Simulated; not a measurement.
# H2P–PH⁺, triplet: the ladder up to UCCSDT(Q)

Geometry: that of the H2P–PH, doublet, kept fixed. The singlet lies 1.1 eV lower here.

| atom | x (Å) | y (Å) | z (Å) |
| --- | --- | --- | --- |
| P | 0.0931 | 0.0492 | 1.0585 |
| P | -0.0442 | -0.0816 | -1.1051 |
| H | -1.0474 | 0.8514 | 1.3273 |
| H | -0.5417 | -1.1846 | 1.3483 |
| H | 0.0868 | 1.3303 | -1.2438 |

Basis cc-pVDZ. Correlated methods freeze the noble-gas cores, which leaves 12 electrons in 41 orbitals. Prefix R: restricted or restricted open-shell reference; prefix U: unrestricted.

Full CI isn't at hand for all of this; UCCSDT(Q) serves as the reference, and is uncertain by about the last step of the cluster series. The frozen core follows each run's orbitals, which can shift R against U totals by a few meV.

For open shells CISD is restricted-active-space CI with the open shells as a complete middle space.

```
UHF ⟨S²⟩                          : 2.051
T1 diagnostic (RCCSD)             : 0.0508
largest doubles amplitude (RCCSD) : 0.061
T1 diagnostic (UCCSD)             : 0.0266
```

```json
{"level": "UHF", "E − E(RHF) (eV)": "-0.2495"}
{"level": "RMP2", "E − E(RHF) (eV)": "-5.6356"}
{"level": "UMP2", "E − E(RHF) (eV)": "-5.6534"}
{"level": "RCCSD", "E − E(RHF) (eV)": "-6.8432"}
{"level": "UCCSD", "E − E(RHF) (eV)": "-6.8550"}
{"level": "RCCSD(T)", "E − E(RHF) (eV)": "-7.0670"}
{"level": "UCCSD(T)", "E − E(RHF) (eV)": "-7.0687"}
```

Estimate how far UCCSDT(Q) in cc-pVDZ lies from RCCSD(T). The table doesn't fix it; the size of (T) and the diagnostics are the guide.

UCCSDT(Q) in cc-pVDZ lies 2.06 mEh below RCCSD(T), which is 25 % of the (T) step (-8.22 mEh). T1 is raised, and the rest is a large part of (T). The miss exceeds 1 kcal/mol.

The other levels:

| level | E − E(UCCSDT(Q)) (mEh) | share of correlation (%) | wall time |
| --- | --- | --- | --- |
| CISD | 33.54 | 87.19 | 10 s |
| BCCD(T) | 1.92 | 99.27 | 13 s |
| RCCSDT | 0.51 | 99.81 | – |
| UCCSDT | 0.47 | 99.82 | – |
| RCCSDT(Q) | 0.04 | 99.98 | 2.8 min |

The correlation energy at UCCSDT(Q), counted from RHF, is -7.123 eV. That run took 2.4 min on 1 thread of Intel Xeon, shared host.

Times hold each run's SCF and search for its determinant on a shared host, so for small cases they say little of a method's own cost; they ran on 1 thread of Intel Xeon.
